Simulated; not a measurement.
The input, for the program:

```yaml
crystal:
  periodic: [false, false, false]
  atoms:
    - {symbol: As, position_ang: [0.000000, -0.028106, 0.000000]}
    - {symbol: H, position_ang: [0.000000, 1.044592, -1.090899]}
    - {symbol: H, position_ang: [0.000000, 1.044590, 1.090902]}
basis:
  gaussian: {orbitals: cc-pVDZ}
total_charge: 1
magnetization: {spin_polarized: false, initial_magnetization: 2}
correlation: {active_space: {ras: {orbitals: [2, 2, 19], electrons: 7, max_holes: 2, max_particles: 2}, fixed_orbitals: true}}
```

```sh
$ dft run in.yaml --threads 1 --pin off --events-out ev --progress --plain --max-ram 2393MiB
```

Task: One thing in this input was set wrong on purpose, beside settings that are merely unusual. What is the gravest fault, and what does the program do?

Result: Electron count of the space is wrong. How the run ends: stopped by an error.
```
417 factors; integrals over basis functions are off by at most 7.0e-4 eV
mean field evaluation 1: about -60815.5677 eV, gradient 7.3e0 eV
mean field evaluation 2: about -60815.5702 eV, gradient 7.3e0 eV
mean field evaluation 4: about -60815.9927 eV, gradient 7.1e-1 eV
mean field evaluation 8: about -60815.9998 eV, gradient 4.3e-5 eV
mean field -60815.99979226 eV, -2234.9467698002 hartree, gradient 1.6e-6 eV, S^2 2.000000; 0 other end points of the search recorded, 0 dependent functions left out
reference -60815.99979226 eV, -2234.9467698002 hartree; 18, 16 occupied and 19, 21 virtual orbitals, 417 factors
Error: 7 electrons in 23 orbitals form no window around the highest filled level of the reference
```

Timing: the run behind this (3 atoms in its input) lasted 0.36 s of wall time on one thread of Arm Neoverse V1. The host was shared, so the time is rough. The program was a development build.
